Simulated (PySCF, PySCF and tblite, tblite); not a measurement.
# C4H8O2: a path driven as ring inversion, and NMR exchange, part 3 of 3

PySCF and tblite. Atoms count from 0. The steps go on from the part before.

### Step 18. Single-point energy, saddle of leg 2: B3LYP/pcSseg-1

Job settings and geometry (Å):

```
{"job": {"kind": "sp", "xc": "B3LYP", "basis": "pcSseg-1", "scf": {"conv": 1e-07}, "pop": false}, "charge": 0, "multiplicity": 1}
C     -1.222358    -0.124705     0.179136
C     -0.550662     1.228263    -0.110595
O      0.864940     1.219458    -0.248205
C      1.626689     0.092216     0.111343
O      0.938760    -0.993374     0.630644
C     -0.235494    -1.248147    -0.114237
H     -2.126317    -0.231147    -0.418806
H     -1.491217    -0.186442     1.234807
H     -0.919799     1.635142    -1.059610
H     -0.802515     1.943873     0.683802
H      2.176302    -0.211779    -0.804701
H      2.354542     0.391333     0.879327
H     -0.613249    -2.213820     0.224198
H      0.000378    -1.300870    -1.187104
```

The program printed:

```text
final grid: 110224 points
cycle   1  E = -307.5118844446  dE =  8.339e-01  |g| = 8.036e-01  |ddm| = 3.202e+00
cycle   2  E = -307.3832645282  dE =  1.286e-01  |g| = 1.177e+00  |ddm| = 1.510e+00
cycle   3  E = -307.6226733418  dE = -2.394e-01  |g| = 8.807e-02  |ddm| = 9.866e-01
cycle   4  E = -307.6239538539  dE = -1.281e-03  |g| = 3.256e-02  |ddm| = 7.531e-02
cycle   5  E = -307.6241954864  dE = -2.416e-04  |g| = 8.874e-03  |ddm| = 3.081e-02
cycle   6  E = -307.6242124040  dE = -1.692e-05  |g| = 1.040e-03  |ddm| = 6.898e-03
cycle   7  E = -307.6242125525  dE = -1.486e-07  |g| = 5.905e-04  |ddm| = 1.069e-03
cycle   8  E = -307.6242126124  dE = -5.989e-08  |g| = 1.143e-04  |ddm| = 4.626e-04
converged SCF energy = -307.6242126124
```

Run time: 6.2 s. Hardware: 1 thread of Intel Xeon at 2.80GHz, shared host; peak memory 0.57 GiB.

This run: HOMO -6.68 eV, LUMO 1.02 eV; dipole 1.74 D.

Single-point energy, saddle of leg 1: B3LYP/pcSseg-1:

Job settings and geometry (Å):

```
{"job": {"kind": "sp", "xc": "B3LYP", "basis": "pcSseg-1", "scf": {"conv": 1e-07}, "pop": false}, "charge": 0, "multiplicity": 1}
C     -1.141758    -0.088912     0.109931
C     -0.431929     1.261575    -0.138027
O      0.884964     1.139828    -0.633458
C      1.574584     0.137975     0.040567
O      1.126367    -1.127875    -0.318602
C     -0.267873    -1.341089    -0.131174
H     -2.016876    -0.158927    -0.534855
H     -1.496949    -0.103750     1.140785
H     -0.965923     1.855687    -0.881412
H     -0.397192     1.831948     0.804165
H      2.619488     0.190045    -0.273868
H      1.501223     0.293223     1.137578
H     -0.388418    -2.031893     0.715238
H     -0.599709    -1.857836    -1.036868
```

The program printed:

```text
final grid: 110224 points
cycle   1  E = -307.5100273692  dE =  8.316e-01  |g| = 8.068e-01  |ddm| = 3.208e+00
cycle   2  E = -307.3706546308  dE =  1.394e-01  |g| = 1.202e+00  |ddm| = 1.505e+00
cycle   3  E = -307.6220529890  dE = -2.514e-01  |g| = 9.165e-02  |ddm| = 9.958e-01
cycle   4  E = -307.6234666010  dE = -1.414e-03  |g| = 3.481e-02  |ddm| = 8.037e-02
cycle   5  E = -307.6237464552  dE = -2.799e-04  |g| = 9.073e-03  |ddm| = 3.232e-02
cycle   6  E = -307.6237640202  dE = -1.757e-05  |g| = 1.183e-03  |ddm| = 7.159e-03
cycle   7  E = -307.6237641921  dE = -1.718e-07  |g| = 6.931e-04  |ddm| = 1.181e-03
cycle   8  E = -307.6237642736  dE = -8.147e-08  |g| = 8.732e-05  |ddm| = 4.798e-04
converged SCF energy = -307.6237642736
```

Wall time 6.3 s (1 thread of Intel Xeon at 2.80GHz, shared host); peak memory 0.57 GiB.

This run: HOMO -7.08 eV, LUMO 0.74 eV; dipole 2.26 D.

Single-point energy, minimum 1: B3LYP/pcSseg-1:

Job settings and geometry (Å):

```
{"job": {"kind": "sp", "xc": "B3LYP", "basis": "pcSseg-1", "scf": {"conv": 1e-07}, "pop": false}, "charge": 0, "multiplicity": 1}
C     -1.272985    -0.125173     0.005583
C     -0.482584     1.194519    -0.015823
O      0.737681     1.017457    -0.708687
C      1.596134     0.155142    -0.019227
O      0.932518    -0.855915     0.683103
C     -0.241879    -1.266805     0.010470
H     -1.909236    -0.210964    -0.874497
H     -1.897626    -0.162811     0.897299
H     -1.018469     1.981037    -0.547451
H     -0.276105     1.527713     1.010712
H      2.270611    -0.265938    -0.783898
H      2.188926     0.700388     0.734546
H     -0.606063    -2.141733     0.549177
H      0.007782    -1.554897    -1.020096
```

The program printed:

```text
final grid: 110224 points
cycle   1  E = -307.5217845203  dE =  8.386e-01  |g| = 7.939e-01  |ddm| = 3.232e+00
cycle   2  E = -307.3965899281  dE =  1.252e-01  |g| = 1.162e+00  |ddm| = 1.390e+00
cycle   3  E = -307.6302374360  dE = -2.336e-01  |g| = 8.599e-02  |ddm| = 9.057e-01
cycle   4  E = -307.6314374893  dE = -1.200e-03  |g| = 3.161e-02  |ddm| = 7.342e-02
cycle   5  E = -307.6316646850  dE = -2.272e-04  |g| = 8.757e-03  |ddm| = 3.038e-02
cycle   6  E = -307.6316814855  dE = -1.680e-05  |g| = 7.227e-04  |ddm| = 6.926e-03
cycle   7  E = -307.6316815787  dE = -9.320e-08  |g| = 3.298e-04  |ddm| = 7.835e-04
cycle   8  E = -307.6316816026  dE = -2.395e-08  |g| = 6.153e-05  |ddm| = 2.472e-04
converged SCF energy = -307.6316816026
```

Run time: 6.5 s. Hardware: 1 thread of Intel Xeon at 2.80GHz, shared host; peak memory 0.57 GiB.

Key values: HOMO -6.92 eV, LUMO 1.18 eV; dipole 1.23 D.

### Step 19. Second level: B3LYP/pcSseg-1 + D3(BJ)

Job settings and geometry (Å):

```
{"job": {"smiles": "C1COCOC1", "charge": 0, "mult": 1, "motion": "ring", "what": "6-membered ring", "atoms": [0, 1, 2, 3, 4, 5], "ring": [0, 1, 2, 3, 4, 5], "study": "path", "level": {"kind": "nmr", "xc": "B3LYP", "basis": "pcSseg-1", "wide": true, "scf": {"conv": 1e-07}}, "fields": [90, 200, 500], "first": 5, "seed": 320, "kind": "pathvar"}, "charge": 0, "multiplicity": 1}
C     -1.202984    -0.089934    -0.223264
C     -0.461688     1.202780     0.122787
O      0.801720     1.233062    -0.514566
C      1.567100     0.119682    -0.169523
O      0.977992    -1.092510    -0.527251
C     -0.275091    -1.259925     0.109233
H     -1.422461    -0.100730    -1.291534
H     -2.132374    -0.163408     0.339810
H     -0.998153     2.084597    -0.230344
H     -0.324925     1.273417     1.214442
H      2.505284     0.193779    -0.722958
H      1.765994     0.128704     0.924828
H     -0.128414    -1.321320     1.200147
H     -0.672678    -2.208665    -0.253972
```

The program printed:

```text
stationary points (kcal/mol above the start)
  n  kind          group   xTB      DFT    lowest mode
  0  minimum      Cs       0.00     0.00     244.8
  1  saddle       C1       8.73    10.52    -215.0
  2  intermediate C2       4.25     5.41      75.1
  3  saddle       C1       8.86    10.25    -252.0
  4  minimum      Cs      -0.00     0.00     245.0

GFN2-xTB energies: T/K, barrier G, reaction G (kcal/mol), k forward, k back (1/s)
 150.00     8.32    -0.00       6.33       6.28
 200.00     8.29    -0.00   9.09e+03   9.05e+03
 250.00     8.29    -0.00   7.13e+05    7.1e+05
 298.15     8.31    -0.00   1.19e+07   1.18e+07
 350.00     8.36    -0.00   1.03e+08   1.02e+08
 400.00     8.42    -0.00   4.81e+08   4.79e+08
 500.00     8.60    -0.00   4.11e+09    4.1e+09

B3LYP/pcSseg-1 + D3(BJ) energies: T/K, barrier G, reaction G (kcal/mol), k forward, k back (1/s)
 150.00    10.10    -0.00     0.0208     0.0207
 200.00    10.08    -0.00        132        132
 250.00    10.08    -0.00   2.49e+04   2.48e+04
 298.15    10.10    -0.00   7.25e+05   7.22e+05
 350.00    10.14    -0.00   9.58e+06   9.55e+06
 400.00    10.21    -0.00   6.07e+07   6.06e+07
 500.00    10.39    -0.00   7.91e+08   7.89e+08
```

Wall time 1.8 min (1 thread of Intel Xeon at 2.80GHz, shared host); peak memory 0.72 GiB. This counts the runs that the step sums up.

Barriers by level (kcal/mol; entropies in cal/(mol K)). Zero-point and thermal terms come from xTB in every row. ΔG‡ leaves symmetry out; the rate counts equivalent paths (a factor of 4) and all 2 saddles; effective ΔG‡, where given, is the barrier that would give that rate by Eyring's equation alone:

| level | ΔE‡ | with zero-point | ΔH‡ | ΔS‡ | ΔG‡ (298 K) | ΔE of reaction | k at 298 K (1/s) | effective ΔG‡ |
| --- | --- | --- | --- | --- | --- | --- | --- | --- |
| GFN2-xTB | 8.73 | 8.47 | 8.37 | 0.2 | 8.31 | 0.00 | 1.2e+07 | 7.80 |
| B3LYP/pcSseg-1 + D3(BJ) | 10.52 | 10.26 | 10.16 | 0.2 | 10.10 | 0.00 | 7.2e+05 | 9.46 |

### Step 20. Summary of results

The summary covers parts 1 to 3.

```
                         quantity                               value
barrier (B3LYP/pcSseg-1 + D3(BJ))  ΔE‡ 10.5, ΔG‡(298 K) 10.1 kcal/mol
               barrier (GFN2-xTB)                    ΔE‡ 8.7 kcal/mol
                    rate at 298 K                         7.2e+05 s⁻¹
                  end of the path   the start, renumbered or mirrored
        coalescence of $^{1}$H H6                    220 K at 500 MHz
```

**Reading.** The barrier is 10.5 kcal/mol at the DFT level (xTB: 8.7); with thermal terms and the count of paths the DFT value gives a rate of 7.2e+05 s⁻¹ at 298 K. An error of 1.4 kcal/mol changes that rate tenfold. The $^{1}$H lines of H6 and its partners, 622 Hz apart at 500 MHz, merge at 220 K, so by this path alone the exchange at 298 K is fast for them; other paths were not followed. It was not proven that each saddle links the two ends.
